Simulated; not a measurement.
Trial structure: [formaldehyde]+ (intended: bonds C1–O2, C1–H3, C1–H4), bond C1-H3 stretched by 1.4 A.

```xyz
4

C      0.2394     0.2555    -0.0004
O      1.4119     0.0416    -0.0046
H     -1.4704    -1.5722     0.0023
H     -0.1810     1.2751     0.0026
```
Charge +1, spin multiplicity 2.

Does this structure survive relaxation with Hartree-Fock/def2-TZVP, unrestricted, and what comes out?

After 13 energy evaluations the energy has fallen by 161.5 kJ/mol and it ends as a complex of CHO + H (closest contact H3···H4 3.0 Å, total charge +1). The end point (Cs): minimum of the loosely bound pieces.

Final geometry:
```xyz
4

C      0.5747     0.5168    -0.0013
O      1.5056    -0.0255    -0.0052
H     -1.7202    -1.5607     0.0040
H     -0.3603     1.0695     0.0024
```

Another start of this set ends 140.3 kJ/mol lower at this level (the intended structure, bonds C1–O2, C1–H3, C1–H4; C2v). At the end point <S²> = 0.75. Which piece holds the charge and spin is not read from the run. Distances between the pieces and their soft modes are only loosely converged. Bonds are judged by distance (1.2 times the sum of covalent radii, 1.32 for bridging hydrogen, 1.5 where pieces are held stiffly; atoms across a flat four-ring of two O, N, S or halogen bridges, and doubly bridged s-block atoms, are not joined).
